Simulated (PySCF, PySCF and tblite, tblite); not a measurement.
# n-pentane (C₅H₁₂): conformers and averaged spectra, part 2 of 4

PySCF and tblite. Atoms count from 0. Earlier steps stand in the parts before.

## 8. Shieldings, conformer 1: PBE0/pcSseg-1 in chloroform

Job settings and geometry (Å):

```
{"job": {"xc": "PBE0", "basis": "pcSseg-1", "solvent": "chloroform", "kind": "nmr", "pop": true}, "charge": 0, "multiplicity": 1}
C      2.128834     0.618040    -0.402423
C      1.394349    -0.477698     0.356242
C     -0.092001    -0.209838     0.573296
C     -0.927702    -0.169586    -0.700434
C     -2.410986     0.033700    -0.436472
H      3.203921     0.396611    -0.485775
H      1.741335     0.742535    -1.425718
H      2.028731     1.590274     0.107981
H      1.513843    -1.438194    -0.176114
H      1.875332    -0.619620     1.338976
H     -0.502784    -0.987896     1.240922
H     -0.214471     0.745008     1.117116
H     -0.562516     0.634366    -1.362150
H     -0.775099    -1.110177    -1.260170
H     -2.820586    -0.776044     0.188941
H     -2.992290     0.058778    -1.370993
H     -2.594909     0.981772     0.094911
```

The log of the run:

```text
coarse grid: 12872 points
cycle   1  E = -197.4129868619  dE =  1.392e-01  |g| = 3.980e-01  |ddm| = 3.289e+00
cycle   2  E = -197.4038584974  dE =  9.128e-03  |g| = 4.509e-01  |ddm| = 7.269e-01
cycle   3  E = -197.4580406839  dE = -5.418e-02  |g| = 1.932e-02  |ddm| = 3.805e-01
cycle   4  E = -197.4580972165  dE = -5.653e-05  |g| = 1.077e-02  |ddm| = 2.313e-02
cycle   5  E = -197.4581227676  dE = -2.555e-05  |g| = 3.112e-03  |ddm| = 9.910e-03
cycle   6  E = -197.4581250727  dE = -2.305e-06  |g| = 2.371e-04  |ddm| = 2.294e-03
final grid: 120504 points
cycle   7  E = -197.4886397162  dE = -2.989e-05  |g| = 7.953e-03  |ddm| = 2.346e-02
cycle   8  E = -197.4886346003  dE =  5.116e-06  |g| = 9.152e-03  |ddm| = 1.352e-02
cycle   9  E = -197.4886564790  dE = -2.188e-05  |g| = 2.262e-04  |ddm| = 7.275e-03
cycle  10  E = -197.4886564871  dE = -8.106e-09  |g| = 1.287e-04  |ddm| = 2.738e-04
cycle  11  E = -197.4886564910  dE = -3.927e-09  |g| = 2.112e-05  |ddm| = 1.060e-04
cycle  12  E = -197.4886564911  dE = -1.015e-10  |g| = 2.871e-06  |ddm| = 1.899e-05
converged SCF energy = -197.4886564911

GIAO shielding tensors (ppm)
atom      isotropic    diamagn.    paramagn.     s11        s22        s33       span
  0 C      170.414     247.113     -76.699    156.039    170.148    185.055     29.017
  1 C      159.361     246.255     -86.895    152.856    155.307    169.919     17.063
  2 C      148.958     248.980    -100.022    136.169    144.938    165.767     29.598
  3 C      160.769     248.289     -87.521    146.031    166.530    169.745     23.714
  4 C      168.137     245.380     -77.243    156.794    161.168    186.450     29.656
  5 H       30.195      27.812       2.384     25.747     27.400     37.439     11.691
  6 H       30.119      30.418      -0.299     25.255     29.982     35.119      9.864
  7 H       30.635      29.813       0.822     26.742     28.472     36.690      9.948
  8 H       30.086      31.001      -0.915     25.767     28.999     35.491      9.724
  9 H       29.747      30.219      -0.472     24.366     28.595     36.279     11.913
 10 H       29.938      32.428      -2.491     25.013     29.878     34.922      9.909
 11 H       30.277      32.860      -2.583     26.215     30.153     34.464      8.250
 12 H       29.776      32.389      -2.613     24.050     31.060     34.216     10.166
 13 H       30.406      31.848      -1.443     25.423     30.258     35.536     10.113
 14 H       30.372      28.892       1.480     26.324     28.406     36.386     10.062
 15 H       30.033      27.631       2.402     25.452     27.346     37.299     11.847
 16 H       30.420      29.191       1.229     26.277     28.588     36.393     10.116
```

Wall time 19 s (1 thread of Arm Neoverse V1, shared host); peak memory 0.8 GiB.

Key values: HOMO -8.69 eV, LUMO 1.67 eV; dipole 0.06 D.

Orbitals, density, ELF and potential are computed afterwards from the orbital file.

Frontier orbitals at PBE0/pcSseg-1, with the share of their density that lies nearest to each atom:

```csv
orbital,energy (eV),lies on
HOMO,-8.69,"H9 16 %; C2, C3 about 13 % each; H12 10 %"
LUMO,1.67,"6 H atoms about 8 % each; H6, H8, H9 about 7 % each"
```

ELF in a plane through or near 11 of the atoms.

Ten even steps from ' ' (0.00) to '@' (1.00):
```
                                                        
                                                        
                                                        
                ....      ..--++::                      
              ==%%%%==    **@@@@@@--                    
            --@@@@@@@@....%%@@@@@@==  ..****::          
            ::%%@@@@@@==--%%@@@@@@::  ##@@@@%%::        
              ==%%@@++**##++**%%==  ::@@@@@@@@==        
                ========@@::..##++..==@@@@@@%%--        
        **%%##==**%%++**##**%%@@****##==####==          
      ==@@@@@@%%++##%%--::--**++::%%##----**==..        
      ++@@@@@@@@::::**::  ::++##--####++%%@@@@**        
      --@@@@@@##**%%@@**  ++@@@@@@++--**@@@@@@%%..      
        ==##++--%%@@@@%%  **@@@@@@++  ==@@@@@@##        
              ..%%@@@@%%  --@@@@@@--    **%%##::        
                ==%%%%--    ::++==                      
                  ..                                    
                                                        
                                                        
                                                        
```
The map spans 11.6 Å across and 8.6 Å up, centred on the molecule. Atoms in the plane (x, y in Å): C0 (-2.1, -0.6), C1 (-1.4, 0.6), C3 (1.0, -0.3), C4 (2.4, -0.2), H5 (-3.2, -0.6), H6 (-1.7, -1.5), H9 (-1.9, 1.5), H10 (0.5, 1.7), H12 (0.6, -1.3), H14 (2.8, 0.8), H15 (3.1, -1.0).

On the surface of density 0.002 e/bohr³ the electrostatic potential runs from -0.10 to 0.45 V.

## 9. Single-point energy, conformer 1: PBE0/def2-TZVP in chloroform

The job, as its differences from that of step 8:

```diff
@@ -1,2 +1,2 @@
-{"job": {"xc": "PBE0", "basis": "pcSseg-1", "solvent": "chloroform", "kind": "nmr", "pop": true}, "charge": 0, "multiplicity": 1}
+{"job": {"xc": "PBE0", "basis": "def2-TZVP", "solvent": "chloroform", "kind": "sp"}, "charge": 0, "multiplicity": 1}
 C      2.128834     0.618040    -0.402423
```

The log of the run:

```text
coarse grid: 12872 points
cycle   1  E = -197.5488275684  dE =  1.261e-01  |g| = 4.228e-01  |ddm| = 2.601e+00
cycle   2  E = -197.5363083087  dE =  1.252e-02  |g| = 4.849e-01  |ddm| = 7.012e-01
cycle   3  E = -197.5981108443  dE = -6.180e-02  |g| = 2.261e-02  |ddm| = 3.861e-01
cycle   4  E = -197.5981853451  dE = -7.450e-05  |g| = 1.415e-02  |ddm| = 2.505e-02
cycle   5  E = -197.5982308232  dE = -4.548e-05  |g| = 3.339e-03  |ddm| = 9.936e-03
cycle   6  E = -197.5982334161  dE = -2.593e-06  |g| = 3.604e-04  |ddm| = 2.163e-03
final grid: 120504 points
cycle   7  E = -197.5841406732  dE = -7.000e-05  |g| = 8.074e-03  |ddm| = 6.888e-02
cycle   8  E = -197.5841355761  dE =  5.097e-06  |g| = 9.141e-03  |ddm| = 1.264e-02
cycle   9  E = -197.5841569883  dE = -2.141e-05  |g| = 3.265e-04  |ddm| = 6.621e-03
cycle  10  E = -197.5841570076  dE = -1.936e-08  |g| = 1.749e-04  |ddm| = 3.950e-04
cycle  11  E = -197.5841570147  dE = -7.029e-09  |g| = 3.916e-05  |ddm| = 1.316e-04
cycle  12  E = -197.5841570150  dE = -3.550e-10  |g| = 4.374e-06  |ddm| = 3.270e-05
converged SCF energy = -197.5841570150
```

It took 13 s on 1 thread of Arm Neoverse V1, shared host; peak memory 0.91 GiB.

This run: HOMO -8.63 eV, LUMO 1.36 eV; dipole 0.09 D.

## 10. Shieldings, conformer 2: PBE0/pcSseg-1 in chloroform

Job settings and geometry (Å):

```
{"job": {"xc": "PBE0", "basis": "pcSseg-1", "solvent": "chloroform", "kind": "nmr", "pop": false}, "charge": 0, "multiplicity": 1}
C     -2.511840    -0.249252     0.400979
C     -1.274226     0.544919     0.015484
C      0.005613    -0.279489     0.031634
C      1.250727     0.507788    -0.352485
C      2.523378    -0.323602    -0.334354
H     -2.674631    -1.094682    -0.287204
H     -2.417712    -0.667692     1.416276
H     -3.418932     0.374088     0.381404
H     -1.411119     0.980119    -0.990581
H     -1.157940     1.405682     0.698112
H      0.145928    -0.716163     1.037938
H     -0.106983    -1.141429    -0.652018
H      1.106798     0.944121    -1.357107
H      1.360029     1.367985     0.331948
H      2.457834    -1.169752    -1.037579
H      2.711498    -0.744248     0.666884
H      3.404581     0.273638    -0.614587
```

The log of the run:

```text
coarse grid: 12872 points
cycle   1  E = -197.4139278335  dE =  1.383e-01  |g| = 3.955e-01  |ddm| = 3.294e+00
cycle   2  E = -197.4066859382  dE =  7.242e-03  |g| = 4.405e-01  |ddm| = 7.212e-01
cycle   3  E = -197.4585965619  dE = -5.191e-02  |g| = 1.586e-02  |ddm| = 3.731e-01
cycle   4  E = -197.4586315097  dE = -3.495e-05  |g| = 9.799e-03  |ddm| = 2.025e-02
cycle   5  E = -197.4586529513  dE = -2.144e-05  |g| = 2.835e-03  |ddm| = 9.169e-03
cycle   6  E = -197.4586548686  dE = -1.917e-06  |g| = 1.826e-04  |ddm| = 2.108e-03
final grid: 120504 points
cycle   7  E = -197.4898025566  dE = -2.768e-05  |g| = 7.930e-03  |ddm| = 2.169e-02
cycle   8  E = -197.4897982064  dE =  4.350e-06  |g| = 8.979e-03  |ddm| = 1.376e-02
cycle   9  E = -197.4898193816  dE = -2.118e-05  |g| = 1.874e-04  |ddm| = 7.197e-03
cycle  10  E = -197.4898193862  dE = -4.615e-09  |g| = 1.266e-04  |ddm| = 2.485e-04
cycle  11  E = -197.4898193901  dE = -3.880e-09  |g| = 1.583e-05  |ddm| = 1.012e-04
cycle  12  E = -197.4898193901  dE = -5.826e-11  |g| = 1.634e-06  |ddm| = 1.491e-05
converged SCF energy = -197.4898193901

GIAO shielding tensors (ppm)
atom      isotropic    diamagn.    paramagn.     s11        s22        s33       span
  0 C      168.187     245.408     -77.221    156.512    161.659    186.389     29.878
  1 C      157.530     247.273     -89.743    145.200    155.569    171.820     26.620
  2 C      146.487     250.234    -103.748    125.547    141.985    171.928     46.381
  3 C      157.533     247.260     -89.727    145.205    155.571    171.824     26.619
  4 C      168.180     245.392     -77.211    156.506    161.654    186.381     29.874
  5 H       30.346      29.093       1.253     26.311     28.537     36.191      9.881
  6 H       30.349      29.143       1.206     26.311     28.546     36.191      9.880
  7 H       30.067      27.285       2.781     25.527     27.328     37.345     11.819
  8 H       30.070      31.617      -1.547     25.224     30.097     34.887      9.663
  9 H       30.069      31.662      -1.593     25.221     30.100     34.886      9.666
 10 H       30.238      33.553      -3.315     25.978     30.998     33.739      7.761
 11 H       30.237      33.516      -3.280     25.977     30.999     33.735      7.758
 12 H       30.070      31.609      -1.539     25.223     30.099     34.887      9.664
 13 H       30.069      31.656      -1.586     25.221     30.099     34.888      9.666
 14 H       30.347      29.080       1.267     26.310     28.538     36.192      9.882
 15 H       30.349      29.129       1.219     26.311     28.546     36.189      9.878
 16 H       30.067      27.267       2.800     25.527     27.329     37.344     11.817
```

Wall time 13 s (1 thread of Arm Neoverse V1, shared host); peak memory 0.8 GiB.

Key values: HOMO -8.81 eV, LUMO 1.69 eV; dipole 0.07 D.

## 11. Single-point energy, conformer 2: PBE0/def2-TZVP in chloroform

The job, as its differences from that of step 10:

```diff
@@ -1,2 +1,2 @@
-{"job": {"xc": "PBE0", "basis": "pcSseg-1", "solvent": "chloroform", "kind": "nmr", "pop": false}, "charge": 0, "multiplicity": 1}
+{"job": {"xc": "PBE0", "basis": "def2-TZVP", "solvent": "chloroform", "kind": "sp"}, "charge": 0, "multiplicity": 1}
 C     -2.511840    -0.249252     0.400979
```

The log of the run:

```text
coarse grid: 12872 points
cycle   1  E = -197.5494783455  dE =  1.253e-01  |g| = 4.201e-01  |ddm| = 2.596e+00
cycle   2  E = -197.5393661588  dE =  1.011e-02  |g| = 4.730e-01  |ddm| = 6.950e-01
cycle   3  E = -197.5983496952  dE = -5.898e-02  |g| = 1.836e-02  |ddm| = 3.826e-01
cycle   4  E = -197.5983936184  dE = -4.392e-05  |g| = 1.249e-02  |ddm| = 2.121e-02
cycle   5  E = -197.5984292322  dE = -3.561e-05  |g| = 2.990e-03  |ddm| = 8.908e-03
cycle   6  E = -197.5984313249  dE = -2.093e-06  |g| = 2.939e-04  |ddm| = 1.873e-03
final grid: 120504 points
cycle   7  E = -197.5854530464  dE = -6.412e-05  |g| = 8.091e-03  |ddm| = 6.406e-02
cycle   8  E = -197.5854486231  dE =  4.423e-06  |g| = 9.034e-03  |ddm| = 1.238e-02
cycle   9  E = -197.5854696069  dE = -2.098e-05  |g| = 2.537e-04  |ddm| = 6.623e-03
cycle  10  E = -197.5854696170  dE = -1.013e-08  |g| = 1.608e-04  |ddm| = 3.341e-04
cycle  11  E = -197.5854696231  dE = -6.081e-09  |g| = 3.172e-05  |ddm| = 1.105e-04
cycle  12  E = -197.5854696233  dE = -2.340e-10  |g| = 3.046e-06  |ddm| = 2.578e-05
converged SCF energy = -197.5854696233
```

Wall time 12 s (1 thread of Arm Neoverse V1, shared host); peak memory 0.91 GiB.

Key values: HOMO -8.76 eV, LUMO 1.35 eV; dipole 0.10 D.

## 12. Shieldings, conformer 3: PBE0/pcSseg-1 in chloroform

Job settings and geometry (Å):

```
{"job": {"xc": "PBE0", "basis": "pcSseg-1", "solvent": "chloroform", "kind": "nmr", "pop": false}, "charge": 0, "multiplicity": 1}
C     -1.646775     0.006181     0.959794
C     -1.245862     0.310627    -0.476509
C     -0.173671    -0.619650    -1.040973
C      1.153364    -0.634544    -0.284493
C      1.848437     0.717403    -0.212291
H     -0.810663     0.155839     1.661084
H     -2.470880     0.655639     1.292799
H     -1.982760    -1.038555     1.067649
H     -2.136764     0.246581    -1.124306
H     -0.906162     1.358805    -0.549571
H     -0.575282    -1.648216    -1.071255
H      0.019126    -0.340868    -2.092274
H      0.995338    -1.022471     0.737205
H      1.823419    -1.362483    -0.772882
H      2.016449     1.133879    -1.219447
H      2.829007     0.639143     0.282014
H      1.256683     1.454720     0.352934
```

The log of the run:

```text
coarse grid: 12872 points
cycle   1  E = -197.4106495643  dE =  1.368e-01  |g| = 4.006e-01  |ddm| = 3.286e+00
cycle   2  E = -197.3987168826  dE =  1.193e-02  |g| = 4.653e-01  |ddm| = 7.397e-01
cycle   3  E = -197.4560313462  dE = -5.731e-02  |g| = 2.353e-02  |ddm| = 3.943e-01
cycle   4  E = -197.4561292122  dE = -9.787e-05  |g| = 1.004e-02  |ddm| = 2.692e-02
cycle   5  E = -197.4561500120  dE = -2.080e-05  |g| = 3.631e-03  |ddm| = 9.698e-03
cycle   6  E = -197.4561531783  dE = -3.166e-06  |g| = 2.723e-04  |ddm| = 2.760e-03
final grid: 120504 points
cycle   7  E = -197.4876925568  dE = -3.880e-05  |g| = 8.196e-03  |ddm| = 2.908e-02
cycle   8  E = -197.4876860330  dE =  6.524e-06  |g| = 9.672e-03  |ddm| = 1.452e-02
cycle   9  E = -197.4877103208  dE = -2.429e-05  |g| = 3.143e-04  |ddm| = 7.735e-03
cycle  10  E = -197.4877103401  dE = -1.932e-08  |g| = 1.129e-04  |ddm| = 3.778e-04
cycle  11  E = -197.4877103428  dE = -2.673e-09  |g| = 4.146e-05  |ddm| = 1.084e-04
cycle  12  E = -197.4877103432  dE = -4.165e-10  |g| = 3.467e-06  |ddm| = 3.356e-05
converged SCF energy = -197.4877103432

GIAO shielding tensors (ppm)
atom      isotropic    diamagn.    paramagn.     s11        s22        s33       span
  0 C      172.295     247.710     -75.415    158.296    173.003    185.587     27.291
  1 C      164.701     246.914     -82.213    154.643    165.456    174.004     19.360
  2 C      152.407     247.127     -94.720    144.948    151.786    160.487     15.540
  3 C      164.701     246.992     -82.291    154.680    165.452    173.972     19.293
  4 C      172.294     247.513     -75.219    158.275    173.007    185.601     27.325
  5 H       30.186      31.036      -0.850     25.250     30.251     35.057      9.806
  6 H       30.252      28.548       1.704     25.817     27.354     37.584     11.767
  7 H       30.733      29.767       0.967     26.739     28.268     37.194     10.455
  8 H       29.986      29.958       0.028     24.493     28.664     36.801     12.309
  9 H       29.822      31.542      -1.720     25.777     29.092     34.598      8.820
 10 H       29.937      31.096      -1.159     25.242     28.619     35.951     10.709
 11 H       29.939      31.011      -1.072     25.254     28.617     35.946     10.692
 12 H       29.825      31.716      -1.891     25.776     29.109     34.590      8.815
 13 H       29.988      30.050      -0.062     24.497     28.664     36.803     12.306
 14 H       30.732      29.537       1.194     26.737     28.258     37.200     10.463
 15 H       30.251      28.477       1.774     25.817     27.352     37.584     11.767
 16 H       30.185      30.917      -0.732     25.244     30.263     35.049      9.805
```

It took 13 s on 1 thread of Arm Neoverse V1, shared host; peak memory 0.89 GiB.

This run: HOMO -8.72 eV, LUMO 1.50 eV; dipole 0.02 D.

## 13. Single-point energy, conformer 3: PBE0/def2-TZVP in chloroform

The job, as its differences from that of step 12:

```diff
@@ -1,2 +1,2 @@
-{"job": {"xc": "PBE0", "basis": "pcSseg-1", "solvent": "chloroform", "kind": "nmr", "pop": false}, "charge": 0, "multiplicity": 1}
+{"job": {"xc": "PBE0", "basis": "def2-TZVP", "solvent": "chloroform", "kind": "sp"}, "charge": 0, "multiplicity": 1}
 C     -1.646775     0.006181     0.959794
```

The log of the run:

```text
coarse grid: 12872 points
cycle   1  E = -197.5457843387  dE =  1.240e-01  |g| = 4.256e-01  |ddm| = 2.614e+00
cycle   2  E = -197.5296857363  dE =  1.610e-02  |g| = 5.015e-01  |ddm| = 7.236e-01
cycle   3  E = -197.5954234423  dE = -6.574e-02  |g| = 2.798e-02  |ddm| = 4.089e-01
cycle   4  E = -197.5955642633  dE = -1.408e-04  |g| = 1.373e-02  |ddm| = 3.382e-02
cycle   5  E = -197.5956056864  dE = -4.142e-05  |g| = 3.998e-03  |ddm| = 1.096e-02
cycle   6  E = -197.5956094378  dE = -3.751e-06  |g| = 4.225e-04  |ddm| = 2.633e-03
final grid: 120504 points
cycle   7  E = -197.5829824847  dE = -8.333e-05  |g| = 8.371e-03  |ddm| = 9.503e-02
cycle   8  E = -197.5829762715  dE =  6.213e-06  |g| = 9.652e-03  |ddm| = 1.582e-02
cycle   9  E = -197.5830000128  dE = -2.374e-05  |g| = 4.978e-04  |ddm| = 7.087e-03
cycle  10  E = -197.5830000684  dE = -5.558e-08  |g| = 1.592e-04  |ddm| = 8.029e-04
cycle  11  E = -197.5830000736  dE = -5.248e-09  |g| = 6.246e-05  |ddm| = 1.651e-04
cycle  12  E = -197.5830000746  dE = -9.216e-10  |g| = 6.367e-06  |ddm| = 4.963e-05
converged SCF energy = -197.5830000746
```

Wall time 13 s (1 thread of Arm Neoverse V1, shared host); peak memory 0.92 GiB.

In short: HOMO -8.66 eV, LUMO 1.23 eV; dipole 0.08 D.

[end of part 2 of 4]
